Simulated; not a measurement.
Candidate structures of Bi, relaxed level by level: Bi (C2/m, No. 12, 2 atoms in the cell; start mp-23157; another form than the element's usual one); Bi (Cmce, No. 64, 8 atoms in the cell; start mp-1078637; another form than the element's usual one); Bi (Pmma, No. 51, 2 atoms in the cell; start mp-1096851; another form than the element's usual one); Bi (model structure, Fm-3m, No. 225, 1 atom in the cell); Bi (model structure, started from the diamond type, Fd-3m, No. 227, 2 atoms in the cell); rhombohedral A7 Bi. Levels: LDA (plane waves, PAW).

Rank the structures in energy at 0 K, level by level.

Lowest: LDA, rhombohedral A7 Bi. Energies above the lowest of these candidates, meV/atom:

```
structure                                                                                            LDA
---------------------------------------------------------------------------------------------------  ---
rhombohedral A7 Bi                                                                                     0
Bi (Pmma, No. 51, 2 atoms in the cell; start mp-1096851; another form than the element's usual one)   22
Bi (C2/m, No. 12, 2 atoms in the cell; start mp-23157; another form than the element's usual one)     25
Bi (Cmce, No. 64, 8 atoms in the cell; start mp-1078637; another form than the element's usual one)   49
Bi (model structure, Fm-3m, No. 225, 1 atom in the cell)                                             155
Bi (model structure, started from the diamond type, Fd-3m, No. 227, 2 atoms in the cell)             290
```

Started from the A7 prototype: rhombohedral A7 Bi, the element's usual form.

Static-lattice, scalar-relativistic energies: spin–orbit coupling, which is strong in Bi, is left out and can shift the differences and the order of close structures. Unlike cells have unlike k meshes, which leaves some meV/atom of uncertainty, and other structures than these can lie lower.

Note: LDA has no dispersion term either, though it tends to give short spacings of layers, chains or molecules. Note: the relaxation could not lower the start's symmetry, so the cell can be a saddle point above a distorted one.

A model structure was made by putting elements into a prototype or built by hand; it is no filed structure, need not be a known phase, and can be a saddle point held by its symmetry.

A start named mp-… is a Materials Project structure, which need not be a measured phase.
